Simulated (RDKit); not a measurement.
A run for RDKit: MMFF94 on CH6Si (SMILES C[SiH3]).

```python
from rdkit import Chem
from rdkit.Chem import AllChem, rdDetermineBonds

blocks = [
'''8

C     0.82198547    0.81989313    3.45746752
Si   -0.43113654   -0.49177217    3.91830530
H     1.14552336    1.36854222    4.34387585
H     0.39829236    1.53423185    2.75008245
H     1.70280449    0.37261476    2.99413397
H     0.14027395   -1.48080216    4.86172956
H    -0.86319217   -1.24132737    2.70409894
H    -1.64569490    0.10562817    4.52036069
''',
]
mol = None
for b in blocks:
    f = Chem.MolFromXYZBlock(b)
    rdDetermineBonds.DetermineBonds(f, charge=0)
    mol = f if mol is None else Chem.CombineMols(mol, f)
Chem.SanitizeMol(mol)
print(Chem.MolToSmiles(Chem.RemoveHs(mol)))
ff = AllChem.MMFFGetMoleculeForceField(mol, AllChem.MMFFGetMoleculeProperties(mol), nonBondedThresh=100.0, ignoreInterfragInteractions=False)
e = ff.CalcEnergy()
print(f'MMFF94 energy {e:.6f} kcal/mol')
```

Output:

```
C[SiH3]
MMFF94 energy 0.176895 kcal/mol
```

The run finished.

Cost: roughly 0.03 core-seconds.
